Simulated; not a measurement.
Job for the program: R-BHLYP/def2-TZVPPD on CH4O (SMILES CO). Files ending in .json are basis or fitting sets from the Basis Set Exchange.

Input:
```yaml
crystal:
  periodic: [false, false, false]
  atoms:
    - {symbol: C, position_ang: [-0.58144646, 0.18713461, -0.74374357]}
    - {symbol: O, position_ang: [0.25250727, -0.73879965, -0.07729619]}
    - {symbol: H, position_ang: [-1.63438706, 0.08617769, -0.45137679]}
    - {symbol: H, position_ang: [-0.50569756, -0.01386227, -1.81302957]}
    - {symbol: H, position_ang: [-0.27434364, 1.22616870, -0.56933294]}
    - {symbol: H, position_ang: [0.19255585, -0.56495809, 0.87279264]}
basis:
  gaussian:
    orbitals: def2-TZVPPD.json
hamiltonian:
  xc: {name: BHLYP}
scf: {lower_state_search: off}
```

Program output:

```
WARN dft: RAYON_NUM_THREADS=1 ignored (pool sized by the plan → 1); use --threads N
Functional definition: BHLYP
these checks for a lower state are left out or cut short: stability, starts, cluster_reference, orbital_swaps, neighbouring_geometries, increment
integrals: 0.03 GiB planned
672 factors; their error is unknown
mean field: 0.43 GiB planned
mean field evaluation 1: about -3145.3245 eV, gradient 4.2e1 eV
mean field evaluation 2: about -3144.9485 eV, gradient 4.6e1 eV
mean field evaluation 4: about -3148.5718 eV, gradient 1.4e0 eV
mean field evaluation 8: about -3148.5843 eV, gradient 4.3e-1 eV
mean field evaluation 16: about -3148.5845 eV, gradient 3.7e-6 eV
mean field -3148.58449488 eV, -115.7083459997 hartree, gradient 3.7e-6 eV, S^2 0.000000; 0 other end points of the search recorded, 0 dependent functions left out
reference -3148.58463844 eV, -115.7083512755 hartree; 9, 9 occupied and 136, 136 virtual orbitals, 672 factors
Total energy: -3148.58463844 eV, -115.7083512755 hartree
Checks for a lower state left out: stability, starts, cluster_reference, orbital_swaps, neighbouring_geometries, increment
```

Self-consistency was reached.

Cost: very roughly 1.6 core-seconds.
